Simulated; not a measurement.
We consider hcp Mg, described by LDA (PAW).

Settings: plane-wave cutoff 520 eV, 24×24×12 k mesh (along the axes of the cell as run), Fermi–Dirac smearing of a width set by the program, scalar-relativistic PAW data made under PBE.

Computed at the level's own relaxed cell.

Hill averages of the elastic tensor: K = 39.8 GPa, G = 22.2 GPa. Volume 21.612 Å³/atom, mean atomic mass 24.305 u.

Q: Work out the density, the sound velocities of a polycrystal and the elastic Debye temperature at this level.

A: ρ = 1.66054 × 24.305/21.612 = 1.867 g/cm³. v_l = √[(K + 4G/3)/ρ] = 6.097 km/s and v_t = √(G/ρ) = 3.448 km/s. The mean follows from 3/v_m³ = 1/v_l³ + 2/v_t³: v_m = 3.835 km/s. Θ_D = (ħ/k_B) v_m (6π²/V)^(1/3) = 76.38 K Å s/km × 3.835 × 1.3993 Å⁻¹ = 410 K, counting all atoms of the cell.

The program is a first-principles code.
